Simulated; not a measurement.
Input file:

```yaml
crystal:
  periodic: [false, false, false]
  atoms:
    - {symbol: Zr, position_ang: [-0.013508, 0.000000, 0.000000]}
    - {symbol: H, position_ang: [0.611264, 0.000000, -1.824809]}
    - {symbol: H, position_ang: [0.611264, 0.000000, 1.824809]}
basis:
  gaussian: {orbitals: def2-SVP}
magnetization: {spin_polarized: false}
correlation: {method: ccsd, electrons: valence}
scf: {lower_state_search: off}
```

```sh
$ dft run in.yaml --threads 1 --pin off --events-out ev --progress --plain --max-ram 2393MiB
```

Output:

```
these checks for a lower state are left out or cut short: stability, starts, cluster_reference, orbital_swaps, neighbouring_geometries, increment
436 factors; integrals over basis functions are off by at most 1.0e-3 eV
mean field evaluation 1: about -1292.0719 eV, gradient 1.7e1 eV
mean field evaluation 2: about -1292.0740 eV, gradient 1.7e1 eV
mean field evaluation 4: about -1293.7037 eV, gradient 1.8e0 eV
mean field evaluation 8: about -1293.7395 eV, gradient 2.6e-1 eV
mean field evaluation 16: about -1293.7415 eV, gradient 2.1e-6 eV
mean field -1293.74147607 eV, -47.5441223160 hartree, gradient 2.1e-6 eV, S^2 0.000000; 0 other end points of the search recorded, 0 dependent functions left out
reference -1293.74147607 eV, -47.5441223160 hartree; 7, 7 occupied and 34, 34 virtual orbitals, 436 factors
second order -5.86698569 eV of doubles, -0.00000000 eV of singles
cycle   1  -6.23460015 eV  change   -3.7e-1 eV  update   8.4e-2
cycle   2  -6.51047179 eV  change   -2.8e-1 eV  update   4.4e-2
cycle   3  -6.58173911 eV  change   -7.1e-2 eV  update   2.8e-2
cycle   4  -6.59982984 eV  change   -1.8e-2 eV  update   1.7e-2
cycle   5  -6.61233467 eV  change   -1.3e-2 eV  update   7.5e-3
cycle   6  -6.61819936 eV  change   -5.9e-3 eV  update   3.9e-3
cycle   7  -6.62005529 eV  change   -1.9e-3 eV  update   2.3e-3
cycle   8  -6.62037331 eV  change   -3.2e-4 eV  update   1.5e-3
cycle   9  -6.61998952 eV  change    3.8e-4 eV  update   1.0e-3
cycle  10  -6.62026798 eV  change   -2.8e-4 eV  update   7.5e-4
cycle  11  -6.62026156 eV  change    6.4e-6 eV  update   5.2e-4
cycle  12  -6.62024083 eV  change    2.1e-5 eV  update   2.6e-4
cycle  13  -6.62006003 eV  change    1.8e-4 eV  update   1.0e-4
cycle  14  -6.62004959 eV  change    1.0e-5 eV  update   4.3e-5
cycle  15  -6.62005935 eV  change   -9.8e-6 eV  update   2.5e-5
cycle  16  -6.62006181 eV  change   -2.5e-6 eV  update   1.3e-5
Total energy: -1300.36153788 eV, -47.7874051004 hartree
Checks for a lower state left out: stability, starts, cluster_reference, orbital_swaps, neighbouring_geometries, increment
```

Ran on 1 thread of Intel Xeon, shared host: 1.5 s wall, 0.15 GiB peak host memory.
